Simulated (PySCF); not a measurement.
# Ways to converge the SCF of AlB⁻, part 2 of 2

PySCF 2.14.0; each run moves one setting of the base script, with the edits that it forces. Earlier steps stand in the parts before.

## (6) Damping 0.2

Variant 4 changes damping: none → 0.2.

The input, input.py:

```python
from pyscf import gto, scf, cc

mol = gto.M(
    atom='Al 0 0 0; B 0 0 2.11',
    basis='def2-svp',
    charge=-1,
    spin=1,
    verbose=4,
)
mf = scf.UHF(mol)
mf.damp = 0.2
mf.diis_start_cycle = 8
mf.kernel()
mycc = cc.CCSD(mf)
mycc.kernel()
mf.dip_moment()
print('orbital energies (hartree):', [e[max(0, n-3):n+3].round(4) for e, n in zip(mf.mo_energy, mol.nelec)])
```

Launch:

```bash
$ OMP_NUM_THREADS=1 python input.py
```

The log of the run:

```text
PySCF version 2.14.0

[INPUT] verbose = 4
[INPUT] num. atoms = 2
[INPUT] num. electrons = 19
[INPUT] charge = -1
[INPUT] spin (= nelec alpha-beta = 2S) = 1
[INPUT] symmetry False subgroup None
[INPUT] Mole.unit = angstrom
[INPUT] Symbol           X                Y                Z      unit          X                Y                Z       unit  Magmom
[INPUT]  1 Al     0.000000000000   0.000000000000   0.000000000000 AA    0.000000000000   0.000000000000   0.000000000000 Bohr   0.0
[INPUT]  2 B      0.000000000000   0.000000000000   2.110000000000 AA    0.000000000000   0.000000000000   3.987322122832 Bohr   0.0

nuclear repulsion = 16.3016676349763
number of shells = 14
number of NR pGTOs = 60
number of NR cGTOs = 32
basis = def2-svp
ecp = {}

******** <class 'pyscf.scf.uhf.UHF'> ********
method = UHF
initial guess = minao
damping factor = 0.2
level_shift factor = 0
DIIS = <class 'pyscf.scf.diis.CDIIS'>
diis_start_cycle = 8
diis_space = 8
diis_damp = 0
SCF conv_tol = 1e-09
SCF conv_tol_grad = None
SCF max_cycles = 50
direct_scf = True
direct_scf_tol = 1e-13
number electrons alpha = 10  beta = 9
Set gradient conv threshold to 3.16228e-05
init E= -266.231948654462
[... the frontier-level lines of each cycle are left out ...]

cycle= 1 E= -266.280466312635  delta_E= -0.0485  |g|= 0.0787  |ddm|= 1.06
cycle= 2 E= -266.29083884944  delta_E= -0.0104  |g|= 0.037  |ddm|= 0.269
cycle= 3 E= -266.293755303458  delta_E= -0.00292  |g|= 0.0222  |ddm|= 0.111
cycle= 4 E= -266.295130546331  delta_E= -0.00138  |g|= 0.0157  |ddm|= 0.0657
cycle= 5 E= -266.295975621102  delta_E= -0.000845  |g|= 0.0125  |ddm|= 0.0458
cycle= 6 E= -266.296593099093  delta_E= -0.000617  |g|= 0.011  |ddm|= 0.0357
cycle= 7 E= -266.297104005706  delta_E= -0.000511  |g|= 0.0104  |ddm|= 0.0303
cycle= 8 E= -266.297688887632  delta_E= -0.000585  |g|= 0.0103  |ddm|= 0.0345
cycle= 9 E= -266.298286211195  delta_E= -0.000597  |g|= 0.0109  |ddm|= 0.0332
cycle= 10 E= -266.297550524084  delta_E= 0.000736  |g|= 0.00987  |ddm|= 0.0412
[... 11 lines of further cycles left out ...]
cycle= 22 E= -266.29683901763  delta_E= 2.92e-06  |g|= 0.000483  |ddm|= 0.00363
cycle= 23 E= -266.29683671225  delta_E= 2.31e-06  |g|= 0.00029  |ddm|= 0.00517
cycle= 24 E= -266.296836365093  delta_E= 3.47e-07  |g|= 0.000103  |ddm|= 0.00306
cycle= 25 E= -266.296836331135  delta_E= 3.4e-08  |g|= 8.41e-05  |ddm|= 0.000692
cycle= 26 E= -266.296836335455  delta_E= -4.32e-09  |g|= 6.37e-05  |ddm|= 0.000782
cycle= 27 E= -266.296836328139  delta_E= 7.32e-09  |g|= 5.03e-05  |ddm|= 0.000753
cycle= 28 E= -266.296836278931  delta_E= 4.92e-08  |g|= 3.64e-05  |ddm|= 0.00082
cycle= 29 E= -266.296836235374  delta_E= 4.36e-08  |g|= 1.98e-05  |ddm|= 0.00112
cycle= 30 E= -266.296836225056  delta_E= 1.03e-08  |g|= 5.92e-06  |ddm|= 0.000838
cycle= 31 E= -266.296836225044  delta_E= 1.18e-11  |g|= 2.38e-06  |ddm|= 0.000133
Extra cycle  E= -266.296836225059  delta_E= -1.44e-11  |g|= 1.63e-06  |ddm|= 8.74e-06
converged SCF energy = -266.296836225059  <S^2> = 0.80295579  2S+1 = 2.0522727

******** <class 'pyscf.cc.uccsd.UCCSD'> ********
CC2 = 0
CCSD nocc = (np.int64(10), np.int64(9)), nmo = (32, 32)
max_cycle = 50
direct = 0
conv_tol = 1e-07
conv_tol_normt = 1e-06
diis_space = 6
diis_start_cycle = 0
diis_start_energy_diff = 1e+09
Init t2, MP2 energy = -0.142500018537384
Init E_corr(UCCSD) = -0.14250001854339
cycle = 1  E_corr(UCCSD) = -0.15469203659215  dE = -0.012192018  norm(t1,t2) = 0.127531
cycle = 2  E_corr(UCCSD) = -0.164853329971163  dE = -0.0101612934  norm(t1,t2) = 0.0592076
cycle = 3  E_corr(UCCSD) = -0.167404947822745  dE = -0.00255161785  norm(t1,t2) = 0.0428414
cycle = 4  E_corr(UCCSD) = -0.173118466494336  dE = -0.00571351867  norm(t1,t2) = 0.028317
cycle = 5  E_corr(UCCSD) = -0.17326320407962  dE = -0.000144737585  norm(t1,t2) = 0.0132904
cycle = 6  E_corr(UCCSD) = -0.173384905930239  dE = -0.000121701851  norm(t1,t2) = 0.00679633
cycle = 7  E_corr(UCCSD) = -0.173599999368107  dE = -0.000215093438  norm(t1,t2) = 0.00445995
cycle = 8  E_corr(UCCSD) = -0.173546453187493  dE = 5.35461806e-05  norm(t1,t2) = 0.00266737
cycle = 9  E_corr(UCCSD) = -0.173597396276042  dE = -5.09430885e-05  norm(t1,t2) = 0.00174853
cycle = 10  E_corr(UCCSD) = -0.173627362928771  dE = -2.99666527e-05  norm(t1,t2) = 0.000896721
cycle = 11  E_corr(UCCSD) = -0.173629517447487  dE = -2.15451872e-06  norm(t1,t2) = 0.000602513
cycle = 12  E_corr(UCCSD) = -0.173620192626348  dE = 9.32482114e-06  norm(t1,t2) = 0.000341822
cycle = 13  E_corr(UCCSD) = -0.173618233687434  dE = 1.95893891e-06  norm(t1,t2) = 0.000196518
cycle = 14  E_corr(UCCSD) = -0.173620299575958  dE = -2.06588852e-06  norm(t1,t2) = 0.000120583
cycle = 15  E_corr(UCCSD) = -0.173624714750198  dE = -4.41517424e-06  norm(t1,t2) = 6.49865e-05
cycle = 16  E_corr(UCCSD) = -0.173626014984018  dE = -1.30023382e-06  norm(t1,t2) = 3.18903e-05
cycle = 17  E_corr(UCCSD) = -0.173624866436608  dE = 1.14854741e-06  norm(t1,t2) = 1.93384e-05
cycle = 18  E_corr(UCCSD) = -0.173623785973995  dE = 1.08046261e-06  norm(t1,t2) = 1.11858e-05
cycle = 19  E_corr(UCCSD) = -0.173623433206902  dE = 3.52767093e-07  norm(t1,t2) = 5.34778e-06
cycle = 20  E_corr(UCCSD) = -0.173623424632427  dE = 8.57447485e-09  norm(t1,t2) = 3.51284e-06
cycle = 21  E_corr(UCCSD) = -0.17362344888454  dE = -2.4252113e-08  norm(t1,t2) = 2.272e-06
cycle = 22  E_corr(UCCSD) = -0.173623489079837  dE = -4.01952972e-08  norm(t1,t2) = 1.39585e-06
cycle = 23  E_corr(UCCSD) = -0.173623499368201  dE = -1.02883639e-08  norm(t1,t2) = 7.74023e-07
UCCSD converged
E(UCCSD) = -266.470459724427  E_corr = -0.1736234993682013

WARN: System has nonzero charge -1; the dipole moment is origin-dependent.
Location of origin: [0. 0. 0.]

Dipole moment(X, Y, Z, Debye):  0.00000,  0.00000, -4.97565
orbital energies (hartree): [array([-0.1341, -0.0678, -0.0203,  0.2057,  0.2478,  0.2727]), array([-0.3103, -0.117 , -0.0121,  0.2006,  0.2258,  0.2758])]
```

Wall time 3.2 s (1 thread of Arm Neoverse V2, shared host).

This run: E(SCF) = -266.296836 Eh (no change), 31 cycles, E(CCSD) − E(SCF) = -0.17362 Eh, ⟨S²⟩ = 0.803.

The script also starts DIIS later, which adds to the count of cycles.

## (7) Second-order solver on

Variant 5 changes second-order solver: off → on.

The input, input.py:

```python
from pyscf import gto, scf, cc

mol = gto.M(
    atom='Al 0 0 0; B 0 0 2.11',
    basis='def2-svp',
    charge=-1,
    spin=1,
    verbose=4,
)
mf = scf.UHF(mol)
mf = mf.newton()
mf.kernel()
mycc = cc.CCSD(mf)
mycc.kernel()
mf.dip_moment()
print('orbital energies (hartree):', [e[max(0, n-3):n+3].round(4) for e, n in zip(mf.mo_energy, mol.nelec)])
```

Launch:

```bash
$ OMP_NUM_THREADS=1 python input.py
```

The log of the run:

```text
PySCF version 2.14.0

[INPUT] verbose = 4
[INPUT] num. atoms = 2
[INPUT] num. electrons = 19
[INPUT] charge = -1
[INPUT] spin (= nelec alpha-beta = 2S) = 1
[INPUT] symmetry False subgroup None
[INPUT] Mole.unit = angstrom
[INPUT] Symbol           X                Y                Z      unit          X                Y                Z       unit  Magmom
[INPUT]  1 Al     0.000000000000   0.000000000000   0.000000000000 AA    0.000000000000   0.000000000000   0.000000000000 Bohr   0.0
[INPUT]  2 B      0.000000000000   0.000000000000   2.110000000000 AA    0.000000000000   0.000000000000   3.987322122832 Bohr   0.0

nuclear repulsion = 16.3016676349763
number of shells = 14
number of NR pGTOs = 60
number of NR cGTOs = 32
basis = def2-svp
ecp = {}

******** <class 'pyscf.soscf.newton_ah.SecondOrderUHF'> ********
method = SecondOrderUHF
initial guess = minao
damping factor = 0
level_shift factor = 0
DIIS = <class 'pyscf.scf.diis.CDIIS'>
diis_start_cycle = 1
diis_space = 8
diis_damp = 0
SCF conv_tol = 1e-09
SCF conv_tol_grad = None
SCF max_cycles = 50
direct_scf = True
direct_scf_tol = 1e-13
number electrons alpha = 10  beta = 9
******** <class 'pyscf.scf.uhf.UHF'> Newton solver flags ********
SCF tol = 1e-09
conv_tol_grad = None
max. SCF cycles = 50
direct_scf = True
direct_scf_tol = 1e-13
max_cycle_inner = 12
max_stepsize = 0.05
ah_start_tol = 1e+09
ah_level_shift = 0
ah_conv_tol = 1e-12
ah_lindep = 1e-14
ah_start_cycle = 1
ah_max_cycle = 40
ah_grad_trust_region = 2.5
kf_interval = 4
kf_trust_region = 5
canonicalization = True
Set conv_tol_grad to 3.16228e-05
[... the frontier-level lines of each cycle are left out ...]

Initial guess E= -266.280466312635  |g|= 0.0787215
macro= 0  E= -266.3122512135  delta_E= -0.0317849  |g|= 0.0554579  4 KF 23 JK
macro= 1  E= -266.324439846803  delta_E= -0.0121886  |g|= 0.0227774  3 KF 14 JK
macro= 2  E= -266.331963237766  delta_E= -0.00752339  |g|= 0.0013716  4 KF 14 JK
macro= 3  E= -266.33196376218  delta_E= -5.24414e-07  |g|= 4.00903e-05  2 KF 8 JK
macro= 4  E= -266.33196376218  delta_E= 1.13687e-13  |g|= 1.1e-05  1 KF 2 JK
Canonicalize SCF orbitals
macro X = 5  E=-266.33196376218  |g|= 1.1e-05  total 15 KF 67 JK
converged SCF energy = -266.33196376218  <S^2> = 2.1533822  2S+1 = 3.1005691

******** <class 'pyscf.cc.uccsd.UCCSD'> ********
CC2 = 0
CCSD nocc = (np.int64(10), np.int64(9)), nmo = (32, 32)
max_cycle = 50
direct = 0
conv_tol = 1e-07
conv_tol_normt = 1e-06
diis_space = 6
diis_start_cycle = 0
diis_start_energy_diff = 1e+09
Init t2, MP2 energy = -0.0945996716308498
Init E_corr(UCCSD) = -0.094599671755131
cycle = 1  E_corr(UCCSD) = -0.109601532912245  dE = -0.0150018612  norm(t1,t2) = 0.0969343
cycle = 2  E_corr(UCCSD) = -0.116009720550389  dE = -0.00640818764  norm(t1,t2) = 0.0623729
cycle = 3  E_corr(UCCSD) = -0.12540248956429  dE = -0.00939276901  norm(t1,t2) = 0.0519477
cycle = 4  E_corr(UCCSD) = -0.129804696330944  dE = -0.00440220677  norm(t1,t2) = 0.031278
cycle = 5  E_corr(UCCSD) = -0.132254431144329  dE = -0.00244973481  norm(t1,t2) = 0.0210224
cycle = 6  E_corr(UCCSD) = -0.134752410839296  dE = -0.00249797969  norm(t1,t2) = 0.0127971
cycle = 7  E_corr(UCCSD) = -0.13493880135731  dE = -0.000186390518  norm(t1,t2) = 0.00718051
cycle = 8  E_corr(UCCSD) = -0.135669338540593  dE = -0.000730537183  norm(t1,t2) = 0.00463404
cycle = 9  E_corr(UCCSD) = -0.135704930194687  dE = -3.55916541e-05  norm(t1,t2) = 0.00265439
cycle = 10  E_corr(UCCSD) = -0.135722396143465  dE = -1.74659488e-05  norm(t1,t2) = 0.00156616
cycle = 11  E_corr(UCCSD) = -0.135736671647448  dE = -1.4275504e-05  norm(t1,t2) = 0.000673307
cycle = 12  E_corr(UCCSD) = -0.135762759684396  dE = -2.60880369e-05  norm(t1,t2) = 0.000303686
cycle = 13  E_corr(UCCSD) = -0.135770340723876  dE = -7.58103948e-06  norm(t1,t2) = 0.000152317
cycle = 14  E_corr(UCCSD) = -0.135769042542365  dE = 1.29818151e-06  norm(t1,t2) = 8.94885e-05
cycle = 15  E_corr(UCCSD) = -0.135764806668479  dE = 4.23587389e-06  norm(t1,t2) = 4.92628e-05
cycle = 16  E_corr(UCCSD) = -0.135763150459357  dE = 1.65620912e-06  norm(t1,t2) = 2.92421e-05
cycle = 17  E_corr(UCCSD) = -0.135763719966184  dE = -5.69506826e-07  norm(t1,t2) = 2.10644e-05
cycle = 18  E_corr(UCCSD) = -0.135765456174947  dE = -1.73620876e-06  norm(t1,t2) = 1.41563e-05
cycle = 19  E_corr(UCCSD) = -0.135766656694225  dE = -1.20051928e-06  norm(t1,t2) = 7.03064e-06
cycle = 20  E_corr(UCCSD) = -0.135766976956677  dE = -3.20262451e-07  norm(t1,t2) = 3.7341e-06
cycle = 21  E_corr(UCCSD) = -0.135767081279415  dE = -1.04322739e-07  norm(t1,t2) = 2.37615e-06
cycle = 22  E_corr(UCCSD) = -0.135767073569876  dE = 7.70953951e-09  norm(t1,t2) = 1.28346e-06
cycle = 23  E_corr(UCCSD) = -0.135767110263799  dE = -3.66939235e-08  norm(t1,t2) = 6.73742e-07
UCCSD converged
E(UCCSD) = -266.4677308724437  E_corr = -0.1357671102637991

WARN: System has nonzero charge -1; the dipole moment is origin-dependent.
Location of origin: [0. 0. 0.]

Dipole moment(X, Y, Z, Debye):  0.00000, -0.00000, -5.51013
orbital energies (hartree): [array([-0.1382, -0.0734, -0.0715,  0.2005,  0.2605,  0.2917]), array([-0.3002, -0.1413, -0.018 ,  0.216 ,  0.2779,  0.3312])]
```

It took 3.3 s on 1 thread of Arm Neoverse V2, shared host.

This run: E(SCF) = -266.331964 Eh (-0.9559 eV from the base), 5 macro-iterations, E(CCSD) − E(SCF) = -0.13577 Eh, ⟨S²⟩ = 2.153.

⟨S²⟩ = 2.15 against 0.75 for a pure state: the determinant is spin-contaminated.

## (8) Initial guess 1e

Variant 6 changes initial guess: minao → 1e.

The input, input.py:

```python
from pyscf import gto, scf, cc

mol = gto.M(
    atom='Al 0 0 0; B 0 0 2.11',
    basis='def2-svp',
    charge=-1,
    spin=1,
    verbose=4,
)
mf = scf.UHF(mol)
mf.init_guess = '1e'
mf.kernel()
mycc = cc.CCSD(mf)
mycc.kernel()
mf.dip_moment()
print('orbital energies (hartree):', [e[max(0, n-3):n+3].round(4) for e, n in zip(mf.mo_energy, mol.nelec)])
```

Launch:

```bash
$ OMP_NUM_THREADS=1 python input.py
```

The log of the run:

```text
PySCF version 2.14.0

[INPUT] verbose = 4
[INPUT] num. atoms = 2
[INPUT] num. electrons = 19
[INPUT] charge = -1
[INPUT] spin (= nelec alpha-beta = 2S) = 1
[INPUT] symmetry False subgroup None
[INPUT] Mole.unit = angstrom
[INPUT] Symbol           X                Y                Z      unit          X                Y                Z       unit  Magmom
[INPUT]  1 Al     0.000000000000   0.000000000000   0.000000000000 AA    0.000000000000   0.000000000000   0.000000000000 Bohr   0.0
[INPUT]  2 B      0.000000000000   0.000000000000   2.110000000000 AA    0.000000000000   0.000000000000   3.987322122832 Bohr   0.0

nuclear repulsion = 16.3016676349763
number of shells = 14
number of NR pGTOs = 60
number of NR cGTOs = 32
basis = def2-svp
ecp = {}

******** <class 'pyscf.scf.uhf.UHF'> ********
method = UHF
initial guess = 1e
damping factor = 0
level_shift factor = 0
DIIS = <class 'pyscf.scf.diis.CDIIS'>
diis_start_cycle = 1
diis_space = 8
diis_damp = 0
SCF conv_tol = 1e-09
SCF conv_tol_grad = None
SCF max_cycles = 50
direct_scf = True
direct_scf_tol = 1e-13
number electrons alpha = 10  beta = 9
Set gradient conv threshold to 3.16228e-05
Initial guess from hcore.
[... the frontier-level lines of each cycle are left out ...]

init E= -261.151324259406
cycle= 1 E= -262.722199071334  delta_E= -1.57  |g|= 1.65  |ddm|= 6.81
cycle= 2 E= -263.163279797679  delta_E= -0.441  |g|= 1.21  |ddm|= 3.82
cycle= 3 E= -265.203705870598  delta_E= -2.04  |g|= 0.818  |ddm|= 3.28

cycle= 4 E= -266.273169927956  delta_E= -1.07  |g|= 0.102  |ddm|= 1.39
cycle= 5 E= -266.291353393504  delta_E= -0.0182  |g|= 0.0502  |ddm|= 0.37
cycle= 6 E= -266.298327110783  delta_E= -0.00697  |g|= 0.0294  |ddm|= 0.184
cycle= 7 E= -266.302587962327  delta_E= -0.00426  |g|= 0.0246  |ddm|= 0.112
cycle= 8 E= -266.305696985417  delta_E= -0.00311  |g|= 0.0236  |ddm|= 0.074
cycle= 9 E= -266.308555246414  delta_E= -0.00286  |g|= 0.0242  |ddm|= 0.0706
cycle= 10 E= -266.303576567847  delta_E= 0.00498  |g|= 0.0185  |ddm|= 0.173
cycle= 11 E= -266.302639599782  delta_E= 0.000937  |g|= 0.0101  |ddm|= 0.161
cycle= 12 E= -266.302756925965  delta_E= -0.000117  |g|= 0.00641  |ddm|= 0.103
cycle= 13 E= -266.303006550215  delta_E= -0.00025  |g|= 0.00544  |ddm|= 0.0475
cycle= 14 E= -266.303688421168  delta_E= -0.000682  |g|= 0.0036  |ddm|= 0.112
cycle= 15 E= -266.303738168801  delta_E= -4.97e-05  |g|= 0.0019  |ddm|= 0.0376
cycle= 16 E= -266.30375207244  delta_E= -1.39e-05  |g|= 0.000812  |ddm|= 0.0149
cycle= 17 E= -266.303755406194  delta_E= -3.33e-06  |g|= 0.000309  |ddm|= 0.0188
cycle= 18 E= -266.303755744872  delta_E= -3.39e-07  |g|= 0.000126  |ddm|= 0.00553
cycle= 19 E= -266.303755843798  delta_E= -9.89e-08  |g|= 6.93e-05  |ddm|= 0.00158
cycle= 20 E= -266.303755860639  delta_E= -1.68e-08  |g|= 4.39e-05  |ddm|= 0.000502
cycle= 21 E= -266.30375586731  delta_E= -6.67e-09  |g|= 2.69e-05  |ddm|= 0.000749
cycle= 22 E= -266.303755876662  delta_E= -9.35e-09  |g|= 1.49e-05  |ddm|= 0.000324
cycle= 23 E= -266.303755879878  delta_E= -3.22e-09  |g|= 5.2e-06  |ddm|= 0.000252
cycle= 24 E= -266.303755880149  delta_E= -2.71e-10  |g|= 2.13e-06  |ddm|= 7.45e-05
Extra cycle  E= -266.303755880167  delta_E= -1.8e-11  |g|= 1.87e-06  |ddm|= 6.51e-06
converged SCF energy = -266.303755880167  <S^2> = 1.3233105  2S+1 = 2.5086335

******** <class 'pyscf.cc.uccsd.UCCSD'> ********
CC2 = 0
CCSD nocc = (np.int64(10), np.int64(9)), nmo = (32, 32)
max_cycle = 50
direct = 0
conv_tol = 1e-07
conv_tol_normt = 1e-06
diis_space = 6
diis_start_cycle = 0
diis_start_energy_diff = 1e+09
Init t2, MP2 energy = -0.122499330398387
Init E_corr(UCCSD) = -0.122499330407914
cycle = 1  E_corr(UCCSD) = -0.137693052438639  dE = -0.015193722  norm(t1,t2) = 0.129717
cycle = 2  E_corr(UCCSD) = -0.147591245801848  dE = -0.00989819336  norm(t1,t2) = 0.076043
cycle = 3  E_corr(UCCSD) = -0.156111066518705  dE = -0.00851982072  norm(t1,t2) = 0.0609135
cycle = 4  E_corr(UCCSD) = -0.163499476997136  dE = -0.00738841048  norm(t1,t2) = 0.0364538
cycle = 5  E_corr(UCCSD) = -0.163941591579796  dE = -0.000442114583  norm(t1,t2) = 0.0221727
cycle = 6  E_corr(UCCSD) = -0.16574767717573  dE = -0.0018060856  norm(t1,t2) = 0.0108973
cycle = 7  E_corr(UCCSD) = -0.165606024323683  dE = 0.000141652852  norm(t1,t2) = 0.00709869
cycle = 8  E_corr(UCCSD) = -0.165910886441587  dE = -0.000304862118  norm(t1,t2) = 0.0046763
cycle = 9  E_corr(UCCSD) = -0.166029938379994  dE = -0.000119051938  norm(t1,t2) = 0.0029404
cycle = 10  E_corr(UCCSD) = -0.166066685788073  dE = -3.67474081e-05  norm(t1,t2) = 0.00153198
[... 5 lines of further cycles left out ...]
cycle = 16  E_corr(UCCSD) = -0.166113466747626  dE = -2.87722715e-06  norm(t1,t2) = 4.38722e-05
cycle = 17  E_corr(UCCSD) = -0.166113470768056  dE = -4.02042988e-09  norm(t1,t2) = 2.62996e-05
cycle = 18  E_corr(UCCSD) = -0.166112569241335  dE = 9.01526721e-07  norm(t1,t2) = 1.76733e-05
cycle = 19  E_corr(UCCSD) = -0.166111564673528  dE = 1.00456781e-06  norm(t1,t2) = 1.09465e-05
cycle = 20  E_corr(UCCSD) = -0.166110957695357  dE = 6.06978171e-07  norm(t1,t2) = 7.34537e-06
cycle = 21  E_corr(UCCSD) = -0.166110683583478  dE = 2.74111879e-07  norm(t1,t2) = 5.19514e-06
cycle = 22  E_corr(UCCSD) = -0.16611060598551  dE = 7.75979673e-08  norm(t1,t2) = 3.86198e-06
cycle = 23  E_corr(UCCSD) = -0.166110515197901  dE = 9.07876094e-08  norm(t1,t2) = 2.75855e-06
cycle = 24  E_corr(UCCSD) = -0.166110398439915  dE = 1.16757986e-07  norm(t1,t2) = 1.80175e-06
cycle = 25  E_corr(UCCSD) = -0.166110371575726  dE = 2.6864189e-08  norm(t1,t2) = 5.77408e-07
UCCSD converged
E(UCCSD) = -266.4698662517424  E_corr = -0.1661103715757259

WARN: System has nonzero charge -1; the dipole moment is origin-dependent.
Location of origin: [0. 0. 0.]

Dipole moment(X, Y, Z, Debye):  0.00000,  0.00000, -5.10166
orbital energies (hartree): [array([-0.1517, -0.0694, -0.0118,  0.1944,  0.2487,  0.2839]), array([-0.3265, -0.1328, -0.0163,  0.2264,  0.2427,  0.2784])]
```

Run time: 3.4 s. Hardware: 1 thread of Arm Neoverse V2, shared host.

This run: E(SCF) = -266.303756 Eh (-0.1883 eV from the base), 24 cycles, E(CCSD) − E(SCF) = -0.16611 Eh, ⟨S²⟩ = 1.323.

⟨S²⟩ = 1.32 against 0.75 for a pure state: the determinant is spin-contaminated.

## (9) Side by side

What follows sums up all 2 parts.

| run | E(SCF) (hartree) | from base (eV) | cycles | gap, α spin (eV) | after the SCF |
| --- | --- | --- | --- | --- | --- |
| base | -266.296836 | 0 | 21 | 6.15 | CCSD correlation -4.725 eV |
| initial guess random | -266.296836 | 0.0000 | 21 | 6.15 | CCSD correlation -4.725 eV |
| convergence threshold 0.001 hartree (poor choice) | -266.298434 | not comparable | 6 | 6.06 | CCSD correlation -4.684 eV |
| smearing width 0.01 hartree | -266.192460 | not comparable | 10 | n/a | n/a |
| damping 0.2 | -266.296836 | 0.0000 | 31 | 6.15 | CCSD correlation -4.725 eV |
| second-order solver on | -266.331964 | -0.9559 | 5 macro | 7.40 | CCSD correlation -3.694 eV |
| initial guess 1e | -266.303756 | -0.1883 | 24 | 5.61 | CCSD correlation -4.520 eV |

Wall time on 1 thread of Arm Neoverse V2, shared host, start-up included: base 3.3 s; initial guess random 3.2 s; convergence threshold 0.001 hartree (poor choice) 3 s; smearing width 0.01 hartree 0.63 s; damping 0.2 3.2 s; second-order solver on 3.3 s; initial guess 1e 3.4 s.

Distance from each run's final energy (log10 hartree) by cycle:

| run | cycle 1 | cycle 2 | cycle 3 | cycle 5 | cycle 8 | cycle 12 |
| --- | --- | --- | --- | --- | --- | --- |
| base | -1.8 | -2.3 | -2.7 | -3.3 | -4.3 | -3.4 |
| initial guess random | -1.8 | -2.3 | -2.7 | -3.3 | -4.3 | -3.4 |
| convergence threshold 0.001 hartree (poor choice) | -1.7 | -2.2 | -2.4 | -3.0 | done | done |
| smearing width 0.01 hartree | -1.3 | -2.4 | -2.7 | -3.6 | -7.8 | done |
| damping 0.2 | -1.8 | -2.2 | -2.5 | -3.1 | -3.1 | -3.8 |
| second-order solver on | -1.7 | -2.1 | -6.3 | < -11 | done | done |
| initial guess 1e | 0.6 | 0.5 | 0.0 | -1.9 | -2.7 | -3.0 |

In words: No change of the SCF energy comes from initial guess random or damping 0.2. PySCF falls back to minao for a guess that it doesn't know or can't read, so that run repeats the base. The largest comparable shift of the SCF energy, -0.956 eV, comes with the run “second-order solver on”. With second-order solver on the SCF ends in another solution, 0.96 eV lower: the path to self-consistency decides the state here. With initial guess 1e the SCF ends in another solution, 0.19 eV lower: the path to self-consistency decides the state here. The base needs 21 cycles and the run with damping 0.2 needs 31. Rows marked «poor choice» come from settings spoiled on purpose.
